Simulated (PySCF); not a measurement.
Lewis adducts of Ga(Cl)3. Isolated molecules, 0 K electronic values unless said otherwise. One relaxed conformer stands for each flexible species; it need not be the lowest. Strings in code marks are SMILES.

The four lowest singlet excitations (Tamm–Dancoff). The numbers are results of PBE-D3(BJ)/def2-TZVP // PBE-D3(BJ)/def2-SVP (PySCF), not measurements. Excitations are Tamm–Dancoff values on a coarser integration grid. The basis has no diffuse functions, so Rydberg states are missing or too high.

```csv
state,energy (eV),wavelength (nm),oscillator strength
S1,6.47,192,0.057
S2,7.49,165,0.000
S3,7.62,163,0.018
S4,8.05,154,0.029
```

Q: Identify which member gives these states.
A. `CO`
B. `c1ccncc1`
C. [Ga(Cl)3(O(CH3)2)]
D. `COC`

A: D, `COC`
